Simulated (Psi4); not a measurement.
# M06-L/cc-pVQZ (density fitting, sweep point 5) run of AlH2ClO (SMILES [OH][AlH][Cl])

What is the vertical singlet–triplet gap of AlH2ClO at M06-L/cc-pVQZ (density fitting, sweep point 5)? 

The results are computed with Psi4 1.11.

2 further runs of the same task are left out: 1 that didn't finish, 1 set aside as unsound or not needed.

**1. The molecule**

The species is AlH2ClO (5 atoms), meant as a singlet with charge 0. As SMILES, `[OH][AlH][Cl]`. Geometry: relaxed at PBE0-D4/def2-TZVP. This is one conformer, not always the lowest.

Bond lengths: O1–Al2 1.684 Å, Al2–Cl3 2.096 Å, O1–H4 0.956 Å, Al2–H5 1.563 Å. Angles: O1–Al2–Cl3 119.8°, O1–Al2–H5 119.3°, Cl3–Al2–H5 120.9°, Al2–O1–H4 124.3°.

**2. A single-point energy at M06-L/cc-pVQZ (density fitting, sweep point 5)**

File calc.dat:

```
memory 1600 MB

molecule molecule1 {
  0 1
  O     -1.110100     0.370900    -0.514400
  Al     0.431000     0.184900     0.137500
  Cl     1.114900    -1.725400     0.662800
  H     -1.719500    -0.349100    -0.669500
  H      1.333500     1.445000     0.342200
  symmetry c1
}

set globals {
  basis                cc-pVQZ
  puream               true
  scf_type             df
  dft_radial_points    99
  dft_spherical_points 590
}

E, wfn = energy("m06-l", return_wfn=True)
```

Run with:

```sh
psi4 calc.dat calc.out -n 1
```

calc.out:

```text
[...]
  Running in c1 symmetry.
[...]
  Nuclear repulsion =  129.301590769676494
[...]
  Multiplicity = 1
[...]
  Nalpha       = 20
  Nbeta        = 20
[...]
    Number of basis functions: 233
[...]
   @DF-RKS iter   1:  -778.94459140639060   -2.95873e-01   3.85840e-03 DIIS/ADIIS
[...]
   @DF-RKS iter   9:  -779.23406793147637   -3.67476e-07   8.15226e-07 DIIS
[...]
    Orbital Energies [Eh]
    ---------------------
    Doubly Occupied:
       1A   -101.174880     2A    -55.787737     3A    -18.963490
       4A     -9.396224     5A     -7.100437     6A     -7.097280
       7A     -7.096527     8A     -4.123766     9A     -2.635236
      10A     -2.628911    11A     -2.625252    12A     -0.964399
      13A     -0.776480    14A     -0.480671    15A     -0.386264
      16A     -0.329095    17A     -0.313755    18A     -0.311522
      19A     -0.296470    20A     -0.291997
[...]
  @DF-RKS Final Energy:  -779.23406793147637
   => Energetics <=
    Nuclear Repulsion Energy =            129.3015907696764941
    One-Electron Energy =               -1335.8650790675619646
    Two-Electron Energy =                 483.7044521095745608
    DFT Exchange-Correlation Energy =     -56.3750317431654295
    Empirical Dispersion Energy =           0.0000000000000000
    VV10 Nonlocal Energy =                  0.0000000000000000
    Total Energy =                       -779.2340679314763747
[...]
 Multipole Moments:
 ------------------------------------------------------------------------------------
     Multipole            Electronic (a.u.)      Nuclear  (a.u.)        Total (a.u.)
 ------------------------------------------------------------------------------------
 L = 1.  Multiply by 2.5417464519 to convert [e a0] to [Debye]
 Dipole X            :          1.5300577           -1.8025124           -0.2724547
 Dipole Y            :         -2.4573501            2.4594517            0.0021017
 Dipole Z            :          0.9410339           -1.0520314           -0.1109975
 Magnitude           :                                                    0.2942047
[...]
```

Wall time 50 s (1 thread of Intel Xeon Platinum 8488C (Sapphire Rapids), shared host); peak memory 1.4 GiB.

**3. The triplet at the same level**

File calc.in:

```
memory 1.6 GB

molecule mol {
  0 3
  O     -1.110100     0.370900    -0.514400
  Al     0.431000     0.184900     0.137500
  Cl     1.114900    -1.725400     0.662800
  H     -1.719500    -0.349100    -0.669500
  H      1.333500     1.445000     0.342200
  units angstrom
  symmetry c1
}

set {
  basis                cc-pVQZ
  reference            uks
  puream               true
  scf_type             df
  dft_radial_points    99
  dft_spherical_points 590
  maxiter              150
}

E = energy('m06-l')
```

Run with:

```sh
psi4 calc.in calc.out -n 1
```

calc.out:

```text
[...]
  Running in c1 symmetry.
[...]
  Nuclear repulsion =  129.301590769676494
[...]
  Multiplicity = 3
[...]
  Nalpha       = 21
  Nbeta        = 19
[...]
    Number of basis functions: 233
[...]
   @DF-UKS iter   1:  -778.60295930331961    4.57593e-02   4.00315e-03 DIIS/ADIIS
[...]
   @DF-UKS iter  36:  -778.99740268229891   -1.70718e-07   5.21197e-07 DIIS
[...]
   @S^2 Observed:                2.006684785E+00
[...]
    Orbital Energies [Eh]
    ---------------------
    Alpha Occupied:
       1A   -101.218731     2A    -55.774361     3A    -19.016158
       4A     -9.438060     5A     -7.145250     6A     -7.140429
       7A     -7.137092     8A     -4.113922     9A     -2.621208
      10A     -2.620752    11A     -2.618846    12A     -1.018663
      13A     -0.814785    14A     -0.522046    15A     -0.420282
      16A     -0.375918    17A     -0.362513    18A     -0.354029
      19A     -0.341344    20A     -0.330719    21A     -0.081956
    Alpha Virtual:
      22A     -0.056353    23A      0.007337    24A      0.041822
      25A      0.066141    26A      0.089392    27A      0.096285
[...]
  @DF-UKS Final Energy:  -778.99740268229891
   => Energetics <=
    Nuclear Repulsion Energy =            129.3015907696764941
    One-Electron Energy =               -1334.7335986195757869
    Two-Electron Energy =                 482.7083334872207843
    DFT Exchange-Correlation Energy =     -56.2737283196204743
    Empirical Dispersion Energy =           0.0000000000000000
    VV10 Nonlocal Energy =                  0.0000000000000000
    Total Energy =                       -778.9974026822989117
[...]
 Multipole Moments:
 ------------------------------------------------------------------------------------
     Multipole            Electronic (a.u.)      Nuclear  (a.u.)        Total (a.u.)
 ------------------------------------------------------------------------------------
 L = 1.  Multiply by 2.5417464519 to convert [e a0] to [Debye]
 Dipole X            :          1.2001070           -1.8025124           -0.6024054
 Dipole Y            :         -2.8539156            2.4594517           -0.3944638
 Dipole Z            :          0.8685655           -1.0520314           -0.1834659
 Magnitude           :                                                    0.7430704
[...]
```

It took 4.6 min on 1 thread of Intel Xeon Platinum 8488C (Sapphire Rapids), shared host; peak memory 1.4 GiB.

**4. What came out**

At M06-L/cc-pVQZ (density fitting, sweep point 5):

```
                                        quantity          value
                           singlet: total energy  -779.23407 Eh
                          singlet: dipole moment         0.75 D
                            singlet: HOMO energy       -7.95 eV
                            singlet: LUMO energy       -1.09 eV
                          singlet: HOMO–LUMO gap        6.85 eV
                           triplet: total energy  -778.99740 Eh
                          triplet: dipole moment         1.89 D
     triplet: HOMO energy (highest over α and β)       -2.23 eV
                                   triplet: ⟨S²⟩          2.007
vertical energy of the triplet above the singlet       6.440 eV
```

**Reading.** At this shape the triplet lies 6.44 eV (621 kJ/mol) above the singlet.
